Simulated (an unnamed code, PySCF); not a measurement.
Wanted: the gas-phase enthalpy of formation of [SiH3]c1ccncc1 at 298 K. Reaction (SMILES): [SiH3]c1ccncc1 [pyridin-4-ylsilane] + 6 C (CH4) + N (NH3) -> 2 C=C (C2H4) [ethene] + C=N (CH3N) + 2 CC (C2H6) [ethane] + CN (CH5N) + C[SiH3]; bond separation energy.

Geometries: B3LYP-D3(BJ)/def2-TZVP minima from the unnamed code. Valence correlation only, unless marked. UHF or UKS for open shells. Spin-orbit coupling is left out. Non-relativistic. Basis-set limits of correlation are two-point, X^-3; Hartree-Fock from the larger set. The bracket is a focal-point correction in the basis named. Unstable Hartree-Fock reference: [SiH3]c1ccncc1. Thermal terms are rigid-rotor harmonic-oscillator values from B3LYP-D3(BJ) frequencies (PySCF) at 298.15 K and 1 atm. 1 Eh = 627.5095 kcal/mol. PBE is always shown; the other two functionals were drawn at random. The atomisation route leaves out scalar relativity and anharmonic zero-point terms, the atoms' spin-orbit terms, and in the frozen-core level the core correlation. Atomic data: G2/97 table in ASE, which holds older values for B and Si.

Tabulated enthalpies of formation of the partners: C (CH4) -17.8 kcal/mol, ATcT 1.112; C=C (C2H4) 12.6 kcal/mol, ATcT 1.112; C=N (CH3N) 21.2 kcal/mol, ATcT 1.112; CC (C2H6) -20.0 kcal/mol, ATcT 1.112; CN (CH5N) -5.0 kcal/mol, ATcT 1.112; C[SiH3] -7.0 kcal/mol, G2/97 table; N (NH3) -10.9 kcal/mol, ATcT 1.112. G2/97 and CRC values are older and not checked against later work.

| level | computed ΔH of the reaction (kcal/mol) | ΔHf by atomisation and measured atoms (kcal/mol) |
|---|---|---|
| PBE/def2-TZVPD (unnamed code) | 70.7 | 3.8 |
| B3LYP-D3(BJ)/def2-TZVPD (unnamed code + dftd3) | 70.8 | 35.8 |
| PBE0-D4/def2-TZVPD (unnamed code + dftd4) | 72.1 | 24.5 |
| RI-MP2/CBS(cc-pV(T+d)Z,cc-pV(Q+d)Z)+[CCSD(T)-MP2]/cc-pV(T+d)Z (unnamed code) | 67.4 | 46.0 |

Task: Derive ΔHf from the reaction at each level, and compare how far the levels part by the two routes.

Result: 
The partners sum to 112.1 kcal/mol (products minus other reactants), so ΔHf = (112.1 - ΔH):
- PBE/def2-TZVPD: 41.4
- B3LYP-D3(BJ)/def2-TZVPD: 41.3
- PBE0-D4/def2-TZVPD: 40.0
- RI-MP2/CBS(cc-pV(T+d)Z,cc-pV(Q+d)Z)+[CCSD(T)-MP2]/cc-pV(T+d)Z: 44.7
All levels span 4.7 kcal/mol by the reaction and 42.2 by atomisation; without PBE they span 4.7 and 21.5. The target has no sound value in the tables used.
